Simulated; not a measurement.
Two structures of CH2ClF2 (charge -1), closed shell, reached by relaxing down either side of one saddle point (PBE0-D4/def2-TZVPD). Energies are electronic, without zero-point energy. Computed with an electronic-structure code (basis: def2-TZVPPD and def2-QZVPPD); correlated methods freeze the cores. Extrapolation: Hartree–Fock as exp(−7.88 √X), correlation as X^−2.97. First:

F1  (-0.409, -1.526, 0.537)
C2  (-0.060, -0.446, -0.227)
F3  (-0.821, -0.504, -1.362)
Cl4  (0.538, 2.545, 1.252)
H5  (0.988, -0.560, -0.516)
H6  (-0.237, 0.491, 0.315)
(Å)

Second:

F1  (0.547, -2.182, 0.446)
C2  (-0.190, 0.304, -0.087)
F3  (-0.370, 0.537, -1.432)
Cl4  (0.929, 1.579, 0.541)
H5  (0.228, -0.749, 0.125)
H6  (-1.143, 0.510, 0.406)
(Å)

(1) Which bonds change from the first to the second?

(2) Give the saddle point's structure and its height above each. (An estimate is asked for; the value comes from the calculation.)

The T1 diagnostic stays at or below 0.018.

## Answers

(1) [CH₂F₂ ([F][CH2][F]) + Cl]⁻ → [CH₂ClF ([F][CH2][Cl]) + F]⁻; bonds formed: C2–Cl4; bonds broken: F1–C2.

(2) The calculation gives: 158.8 kJ/mol above the first and 34.3 kJ/mol above the second (CCSD(T) at an estimated basis limit (MP2 extrapolated from triple and quadruple zeta, plus CCSD(T) − MP2 in triple zeta)).
```xyz
6
angstrom
F -0.3899 -1.9606 0.1134
C 0.0074 0.0823 -0.0260
F -0.4842 0.1799 -1.2487
Cl 0.6005 2.0488 0.3410
H 0.9799 -0.3641 0.0547
H -0.7138 0.0138 0.7657
```

Labels in which every atom is bracketed show which atoms are joined, not bond orders.

For scale, one of the runs: CCSD(T)/def2-TZVPPD, 202 basis functions, launched by `dft run in.yaml --threads 4 --pin off --events-out ev --progress --plain --max-ram 9574MiB`. The run took 66 s on 4 CPU threads of an Arm Neoverse V1 (shared host), with 2.7 GiB of host memory at its peak.
